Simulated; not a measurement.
**Relaxing BaRh2**

Method: DFT PBE, scalar-relativistic, plane waves, PAW. Cutoff 420 eV, Γ-centred k mesh, Gaussian smearing, no spin polarisation in the final step.

BaRh2 was placed on the MoSi2 (C11b) structure type (I4/mmm, No. 139), with Ba in place of Mo, Rh in place of Si, at a guessed volume.

```
CELL_PARAMETERS angstrom
-1.83802 1.83802 4.50888
1.83802 -1.83802 4.50888
1.83802 1.83802 -4.50888
ATOMIC_POSITIONS crystal
Ba 0.00000 0.00000 0.00000
Rh 0.66500 0.66500 0.00000
Rh 0.33500 0.33500 0.00000
```

Cell and atoms relax at zero pressure; the relaxation can't lower the symmetry of the start. After a coarse first stage the cell is made exact in the group found at 0.06 Å.

The zero of energy is the elements' standard structures at the same level; no fitted shifts are applied.

(1) Describe the relaxed structure.

(2) What are its volume, energy, density and gap?

Answers

(1) It keeps I4/mmm (No. 139). Conventional cell: a = 3.585 Å, c = 10.805 Å. Ba has 2 Rh at 2.98 Å, 8 Rh at 3.51 Å and 4 Ba at 3.58 Å; Rh has 4 Rh at 2.60 Å and 1 Ba at 2.98 Å.

```cif
data_structure
_symmetry_space_group_name_H-M 'I4/mmm'
_symmetry_Int_Tables_number 139
_cell_length_a 3.5849
_cell_length_b 3.5849
_cell_length_c 10.8049
_cell_angle_alpha 90.000
_cell_angle_beta 90.000
_cell_angle_gamma 90.000
_cell_volume 138.86
loop_
_atom_site_label
_atom_site_type_symbol
_atom_site_symmetry_multiplicity
_atom_site_Wyckoff_symbol
_atom_site_fract_x
_atom_site_fract_y
_atom_site_fract_z
_atom_site_occupancy
Ba1 Ba 2 a 0.00000 0.00000 0.00000 1
Rh1 Rh 4 e 0.50000 0.50000 0.22403 1
```

(2) The volume per atom is 23.14 Å³, the density is 8.21 g/cm³ and the energy over the elements is 0.12 eV/atom. The gap on the 18×18×18 mesh is 0 eV (a metal).

The final run used a 18×18×18 mesh on its 3-atom cell and 0.10 eV smearing. The k mesh leaves about 4 meV/atom of noise in metals. A structure relaxed within its symmetry needn't be a true minimum.

Cost: 3 runs of about 4.5 core-minutes in all, on Arm Neoverse V1 (shared hosts).